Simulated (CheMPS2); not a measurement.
# SF2 (sulfur difluoride): DMRG/STO-3G, part 2 of 2

CheMPS2 1.8.12. The steps go on from the part before.

## Step 3: The doublet cation: the energy at DMRG/STO-3G

The input, integrals.py:

```python
from pyscf import ao2mo, cc, dft, gto, mcscf, mp, scf
from pyscf.tools import fcidump

mol = gto.M(atom="""
F
S 1 1.590365
F 2 1.59036 1 98.62365
""", basis="sto-3g", charge=1, spin=1, verbose=4, max_memory=2000)
print("nao: %d" % (mol.nao))
mf = scf.ROHF(mol)
mf.conv_tol = 1e-10
mf.max_cycle = 200
mf.kernel()
if not mf.converged:
    mf = mf.newton().run(mf.mo_coeff, mf.mo_occ)
print(f"E(SCF): {mf.e_tot:.10f}")
# MP2, CCSD and CCSD(T) with the same frozen core
ref = scf.UHF(mol).run(mf.make_rdm1(), conv_tol=1e-10)
pt = mp.MP2(ref, frozen=7).run()
mycc = cc.CCSD(ref, frozen=7)
mycc.max_cycle = 150
mycc.kernel()
print(f"MP2 total energy: {pt.e_tot:.10f}")
if mycc.converged:
    print(f"E(CCSD): {mycc.e_tot:.10f}")
    print(f"E(CCSD(T)): {mycc.e_tot + mycc.ccsd_t():.10f}")
# a few density functionals on the same geometry and basis
ks = dft.UKS(mol, xc="wb97x").set(conv_tol=1e-9, verbose=3).run(mf.make_rdm1())
if ks.converged:
    print("E(wB97X): %.8f" % (ks.e_tot))
ks = dft.UKS(mol, xc="pbe").set(conv_tol=1e-9, verbose=3).run(mf.make_rdm1())
if ks.converged:
    print(f"E(PBE): {ks.e_tot:.8f}")
ks = dft.UKS(mol, xc="r2scan").set(conv_tol=1e-9, verbose=3).run(mf.make_rdm1())
if ks.converged:
    print(f"E(r2SCAN): {ks.e_tot:.8f}")
# CCSD natural orbitals
occ_no, mo = mcscf.addons.make_natural_orbitals(cc.CCSD(mf.to_uhf(), frozen=7).run())
mf.mo_coeff = mo
# write the integrals of the correlated orbitals
cas = mcscf.CASCI(mf, 12, 19)
h1, ecore = cas.get_h1eff()
fcidump.from_integrals("FCIDUMP", h1, cas.get_h2eff(), 12, 19, nuc=ecore, ms=1)
# FCI check
ci = mcscf.CASCI(mf, 12, (10, 9))
ci.fix_spin_(ss=0.75)
ci.fcisolver.conv_tol = 1e-10
ci.fcisolver.max_cycle = 200
ci.kernel()
print("FCI energy: %.10f" % (ci.e_tot))
```

The input, dmrg.input:

```
FCIDUMP = FCIDUMP
GROUP = 0
MULTIPLICITY = 2
NELECTRONS = 19
IRREP = 0
EXCITATION = 0
SWEEP_STATES = 50, 100, 100
SWEEP_ENERGY_CONV = 1e-05, 1e-05, 1e-07
SWEEP_MAX_SWEEPS = 2, 3, 6
SWEEP_NOISE_PREFAC = 0.05, 0.005, 0.0
SWEEP_DVDSON_RTOL = 1e-04, 1e-04, 1e-05
NOCC = 0
NACT = 12
NVIR = 0
MOLCAS_FIEDLER = TRUE
PRINT_CORR = TRUE
TMP_FOLDER = .
```

Command:

```bash
$ python integrals.py && chemps2 --file=dmrg.input
```

The program printed:

```text
$ python integrals.py

[INPUT] verbose = 4
[INPUT] num. atoms = 3
[INPUT] num. electrons = 33
[INPUT] charge = 1
[INPUT] spin (= nelec alpha-beta = 2S) = 1
[INPUT] symmetry False subgroup None
[INPUT] Mole.unit = angstrom
[INPUT] Symbol           X                Y                Z      unit          X                Y                Z       unit  Magmom
[INPUT]  1 F      0.000000000000   0.000000000000   0.000000000000 AA    0.000000000000   0.000000000000   0.000000000000 Bohr   0.0
[INPUT]  2 S      1.590365000000   0.000000000000   0.000000000000 AA    3.005354288094   0.000000000000   0.000000000000 Bohr   0.0
[INPUT]  3 F      1.828829081091   0.000000000000   1.572380301209 AA    3.455986091902   0.000000000000   2.971368132946 Bohr   0.0

nuclear repulsion = 113.601138270546
number of shells = 11
number of NR pGTOs = 57
number of NR cGTOs = 19
basis = sto-3g
ecp = {}
CPU time:         0.42
nao: 19

******** <class 'pyscf.scf.rohf.ROHF'> ********
method = ROHF
initial guess = minao
damping factor = 0
level_shift factor = 0
DIIS = <class 'pyscf.scf.diis.CDIIS'>
diis_start_cycle = 1
diis_space = 8
diis_damp = 0
SCF conv_tol = 1e-10
SCF conv_tol_grad = None
SCF max_cycles = 200
direct_scf = True
direct_scf_tol = 1e-13
chkfile to save SCF result = tmpl8vdnt0x
max_memory 2000 MB (current use 107 MB)
num. doubly occ = 16  num. singly occ = 1
Set gradient conv threshold to 1e-05
init E= -589.075311401905
[... the frontier-level lines of each cycle are left out ...]
cycle= 1 E= -588.782031462131  delta_E= 0.293  |g|= 0.476  |ddm|= 1.89
cycle= 2 E= -588.871862443704  delta_E= -0.0898  |g|= 0.236  |ddm|= 0.871
cycle= 3 E= -588.904825019693  delta_E= -0.033  |g|= 0.058  |ddm|= 0.322
cycle= 4 E= -588.909887478945  delta_E= -0.00506  |g|= 0.0277  |ddm|= 0.158
cycle= 5 E= -588.911108602989  delta_E= -0.00122  |g|= 0.0044  |ddm|= 0.103
cycle= 6 E= -588.91112898007  delta_E= -2.04e-05  |g|= 0.000515  |ddm|= 0.0127
cycle= 7 E= -588.91112928761  delta_E= -3.08e-07  |g|= 0.000129  |ddm|= 0.00135
cycle= 8 E= -588.911129306626  delta_E= -1.9e-08  |g|= 5.18e-05  |ddm|= 0.000463
cycle= 9 E= -588.911129310212  delta_E= -3.59e-09  |g|= 8.91e-06  |ddm|= 0.000222
cycle= 10 E= -588.911129310371  delta_E= -1.59e-10  |g|= 1.01e-06  |ddm|= 4.33e-05
cycle= 11 E= -588.911129310372  delta_E= -4.55e-13  |g|= 4.29e-07  |ddm|= 1.96e-06
Extra cycle  E= -588.911129310373  delta_E= -1.14e-12  |g|= 1.88e-07  |ddm|= 8.31e-07
converged SCF energy = -588.911129310373
E(SCF): -588.9111293104

******** <class 'pyscf.scf.uhf.UHF'> ********
method = UHF
initial guess = minao
damping factor = 0
level_shift factor = 0
DIIS = <class 'pyscf.scf.diis.CDIIS'>
diis_start_cycle = 1
diis_space = 8
diis_damp = 0
SCF conv_tol = 1e-10
SCF conv_tol_grad = None
SCF max_cycles = 50
direct_scf = True
direct_scf_tol = 1e-13
chkfile to save SCF result = tmp2wudh1ki
max_memory 2000 MB (current use 113 MB)
number electrons alpha = 17  beta = 16
Set gradient conv threshold to 1e-05
init E= -588.911129310373
cycle= 1 E= -588.911896326489  delta_E= -0.000767  |g|= 0.013  |ddm|= 0.0447
cycle= 2 E= -588.912155144946  delta_E= -0.000259  |g|= 0.009  |ddm|= 0.0242
cycle= 3 E= -588.912432441429  delta_E= -0.000277  |g|= 0.00578  |ddm|= 0.0376
cycle= 4 E= -588.912705738097  delta_E= -0.000273  |g|= 0.00147  |ddm|= 0.0777
cycle= 5 E= -588.912716161611  delta_E= -1.04e-05  |g|= 0.000586  |ddm|= 0.0137
cycle= 6 E= -588.912717235479  delta_E= -1.07e-06  |g|= 0.000302  |ddm|= 0.00312
cycle= 7 E= -588.912717588857  delta_E= -3.53e-07  |g|= 8.49e-05  |ddm|= 0.00197
cycle= 8 E= -588.912717612205  delta_E= -2.33e-08  |g|= 1.31e-05  |ddm|= 0.000536
cycle= 9 E= -588.912717612597  delta_E= -3.93e-10  |g|= 4.62e-06  |ddm|= 5.25e-05
cycle= 10 E= -588.912717612657  delta_E= -5.92e-11  |g|= 1.43e-06  |ddm|= 1.94e-05
Extra cycle  E= -588.912717612661  delta_E= -4.21e-12  |g|= 8.47e-07  |ddm|= 3.19e-06
converged SCF energy = -588.912717612661  <S^2> = 0.76676761  2S+1 = 2.0166979

******** <class 'pyscf.mp.ump2.UMP2'> ********
nocc = (np.int64(10), np.int64(9)), nmo = (12, 12)
frozen orbitals 7
max_memory 2000 MB (current use 122 MB)
E(UMP2) = -588.994723095887  E_corr = -0.0820054832256204
E(SCS-UMP2) = -588.999009973306  E_corr = -0.0862923606453261
E_corr(same-spin) = -0.0139779452600981
E_corr(oppo-spin) = -0.0680275379655222

******** <class 'pyscf.cc.uccsd.UCCSD'> ********
CC2 = 0
CCSD nocc = (np.int64(10), np.int64(9)), nmo = (12, 12)
frozen orbitals 7
max_cycle = 150
direct = 0
conv_tol = 1e-07
conv_tol_normt = 1e-06
diis_space = 6
diis_start_cycle = 0
diis_start_energy_diff = 1e+09
max_memory 2000 MB (current use 122 MB)
Init t2, MP2 energy = -0.0820054940765816
Init E_corr(UCCSD) = -0.0820054940775654
cycle = 1  E_corr(UCCSD) = -0.0962341110938466  dE = -0.014228617  norm(t1,t2) = 0.102098
cycle = 2  E_corr(UCCSD) = -0.105347477298811  dE = -0.0091133662  norm(t1,t2) = 0.0490203
cycle = 3  E_corr(UCCSD) = -0.110027016129141  dE = -0.00467953883  norm(t1,t2) = 0.033814
cycle = 4  E_corr(UCCSD) = -0.113928392163251  dE = -0.00390137603  norm(t1,t2) = 0.0167706
cycle = 5  E_corr(UCCSD) = -0.11351123571781  dE = 0.000417156445  norm(t1,t2) = 0.00580568
cycle = 6  E_corr(UCCSD) = -0.113695769661297  dE = -0.000184533943  norm(t1,t2) = 0.00159571
cycle = 7  E_corr(UCCSD) = -0.11372920155693  dE = -3.34318956e-05  norm(t1,t2) = 0.000654696
[... 8 lines left out ...]
UCCSD converged
[... 1 line left out ...]
MP2 total energy: -588.9947230959
[... 12 lines left out ...]
converged SCF energy = -590.199341026065  <S^2> = 0.75040268  2S+1 = 2.0004026
[... 10 lines left out ...]
converged SCF energy = -589.875929748082  <S^2> = 0.75014582  2S+1 = 2.0001458
[... 10 lines left out ...]
converged SCF energy = -590.176427220276  <S^2> = 0.75033174  2S+1 = 2.0003317
[... 14 lines left out ...]
Init t2, MP2 energy = -0.0842967575516145
[... 16 lines left out ...]
UCCSD converged
[... 20 lines left out ...]
sorting_mo_energy = False
[... 14 lines left out ...]
CASCI converged
[... 1 line left out ...]
FCI energy: -589.0356738159
[... 60 lines left out ...]
***     Minimum energy           = -589.031142382259
***     Maximum discarded weight = 0
[... 24 lines left out ...]
***     Minimum energy           = -589.03559795468
***     Maximum discarded weight = 1.38445978873855e-06
[... 6 lines left out ...]
***     Minimum energy           = -589.035667401458
***     Maximum discarded weight = 1.63654977742599e-06
[... 5 lines left out ...]
***     Minimum energy           = -589.035671750736
***     Maximum discarded weight = 1.64250070819102e-06
[... 7 lines left out ...]
***     Maximum discarded weight during the last sweep     = 1.64250070819102e-06
[... 5 lines left out ...]
***     Minimum energy           = -589.03567322457
***     Maximum discarded weight = 0
[... 5 lines left out ...]
***     Minimum energy           = -589.035673813831
***     Maximum discarded weight = 2.51036837817941e-17
[... 7 lines left out ...]
***     Maximum discarded weight during the last sweep     = 2.51036837817941e-17
[... 5 lines left out ...]
***     Minimum energy           = -589.03567381589
***     Maximum discarded weight = 4.00106607973588e-21
[... 5 lines left out ...]
***     Minimum energy           = -589.035673815891
***     Maximum discarded weight = 6.69858142626206e-34
[... 6 lines left out ...]
***     Minimum energy encountered during the last sweep   = -589.035673815891
***     Maximum discarded weight during the last sweep     = 6.69858142626206e-34
******************************************************************
********************************************
***  2-RDM and Correlations calculation  ***
********************************************
   N(N-1)                     = 342
   Double trace of DMRG 2-RDM = 342.000000000001
   Econst + 0.5 * trace(2DM-A * Ham) = -589.035673815891
   NOON of irrep A = [ 1.99929750152967 , 1.99910557693244 , 1.99510833175496 , 1.98999660857336 , 1.98982958792262 , 1.97718832781117 , 1.96877665974426 , 1.93096749885013 , 1.92971657455445 , 1.05231230077533 , 0.0840955844481858 , 0.0836054471034527 ].
   Single-orbital entropies (Hamiltonian index order is used!) = [ 0.00546831337963268 , 0.00747150087867607 , 0.0382621061324035 , 0.0627976609471333 , 0.0551840929068637 , 0.125600446873169 , 0.160857677674697 , 0.282308928777409 , 0.285330603291282 , 0.864488935859587 , 0.319829477964389 , 0.321590192113299 ].
   Idistance(0) = 1.44319213230873
   Idistance(1) = 5.75641597788336
   Idistance(2) = 37.982635997538
***************************************************
***  Timing information 2-RDM and Correlations  ***
***************************************************
***     Elapsed wall time        = 0.200162 seconds
***************************************************
--------------------------------------------------------
Spin correlation function = 4 * ( < S_i^z S_j^z > - < S_i^z > * < S_j^z > )
Hamiltonian index order is used!

   Columns 1 to 8

    0.000426   -0.000243   -0.000024   -0.000010   -0.000029    0.000008    0.000010   -0.000015
   -0.000243    0.000647   -0.000001   -0.000006   -0.000103    0.000004    0.000020   -0.000045
   -0.000024   -0.000001    0.004909   -0.000061   -0.000215    0.000039   -0.000097   -0.000339
[... 8 lines of this table left out ...]
   -0.000030   -0.000063   -0.001590   -0.003696   -0.001046    0.001753    0.001713   -0.010025

   Columns 9 to 12

   -0.000017   -0.000006   -0.000015   -0.000030
   -0.000030   -0.000025   -0.000058   -0.000063
    0.000207   -0.000149   -0.002634   -0.001590
[... 8 lines of this table left out ...]
   -0.016042   -0.000690   -0.016409    0.051896

--------------------------------------------------------
Spin-flip correlation function = < S_i^+ S_j^- > + < S_i^- S_j^+ >
Hamiltonian index order is used!

   Columns 1 to 8

    0.000426   -0.000243   -0.000024   -0.000010   -0.000029    0.000008    0.000010   -0.000015
   -0.000243    0.000647   -0.000001   -0.000006   -0.000103    0.000004    0.000020   -0.000045
   -0.000024   -0.000001    0.004909   -0.000061   -0.000215    0.000039   -0.000097   -0.000339
[... 8 lines of this table left out ...]
   -0.000030   -0.000063   -0.001590   -0.003696   -0.001046    0.001753    0.001713   -0.010025

   Columns 9 to 12

   -0.000017   -0.000006   -0.000015   -0.000030
   -0.000030   -0.000025   -0.000058   -0.000063
    0.000207   -0.000149   -0.002634   -0.001590
[... 8 lines of this table left out ...]
   -0.016042   -0.000690   -0.016409    0.051896

--------------------------------------------------------
Density correlation function = < n_i n_j > - < n_i > * < n_j >
Hamiltonian index order is used!

   Columns 1 to 8

    0.001013    0.000243    0.000029    0.000021    0.000029    0.000043    0.000046   -0.000005
    0.000243    0.001316    0.000023    0.000013    0.000113    0.000053    0.000106    0.000040
    0.000029    0.000023    0.006648    0.000224    0.000264    0.000536    0.001055    0.000894
[... 8 lines of this table left out ...]
   -0.000711   -0.000945   -0.004554   -0.009587   -0.007448   -0.011983   -0.016778   -0.054195

   Columns 9 to 12

   -0.000001   -0.000090   -0.000617   -0.000711
    0.000020   -0.000159   -0.000822   -0.000945
    0.002232   -0.001590   -0.005760   -0.004554
[... 8 lines of this table left out ...]
   -0.056045    0.026731    0.026313    0.109203

--------------------------------------------------------
Singlet diradical correlation function = < d_i,up d_j,down > + < d_i,down d_j,up > - < d_i,up > * < d_j,down > - < d_i,down > * < d_j,up >
Hamiltonian index order is used!

   Columns 1 to 8

   -0.000000    0.000243    0.000027    0.000017    0.000030    0.000018    0.000019    0.000014
    0.000243   -0.000000    0.000012    0.000010    0.000109    0.000023    0.000043    0.000054
    0.000027    0.000012   -0.000012    0.000135    0.000228    0.000247    0.000569    0.000606
[... 8 lines of this table left out ...]
    0.000162    0.000262    0.002326    0.004425    0.001835    0.004153    0.006379    0.019237

   Columns 9 to 12

    0.000017   -0.000044    0.000152    0.000162
    0.000036   -0.000066    0.000256    0.000262
    0.001022   -0.000712    0.002871    0.002326
[... 8 lines of this table left out ...]
    0.023226   -0.011708    0.019883   -0.001347

--------------------------------------------------------
Two-orbital mutual information = 0.5 * ( s1(i) + s1(j) - s2(i,j) ) * ( 1 - delta(i,j) )
Hamiltonian index order is used!

   Columns 1 to 8

    0           0.001047    0.000154    0.000144    0.000238    0.000139    0.000143    0.000397
    0.001047    0           0.000120    0.000227    0.000386    0.000141    0.000193    0.000448
    0.000154    0.000120    0           0.000305    0.001603    0.000470    0.000923    0.001137
[... 8 lines of this table left out ...]
    0.000979    0.001261    0.005735    0.011252    0.007560    0.011350    0.016412    0.067649

   Columns 9 to 12

    0.000359    0.000055    0.000809    0.000979
    0.000460    0.000098    0.001111    0.001261
    0.002706    0.001176    0.007730    0.005735
[... 8 lines of this table left out ...]
    0.070833    0.027191    0.035713    0

--------------------------------------------------------
```

It took 9.6 s on 1 thread of Arm Neoverse V2, shared host; peak memory 0.18 GiB.

## Step 4: Outcome

This closing draws on all 2 parts.

At DMRG/STO-3G, 7 core orbitals frozen:

| quantity | value |
| --- | --- |
| run 1, DMRG/STO-3G: total energy | -589.24704 Eh |
| run 1, DMRG/STO-3G: T1 diagnostic of the CCSD step | 0.010 |
| doublet cation: total energy | -589.03567 Eh |
| vertical ionisation energy (to the doublet cation) | 5.752 eV |

The vertical ionisation energy comes to 5.75 eV (133 kcal/mol). In a minimal basis such a difference can be off by several eV, whatever the method.
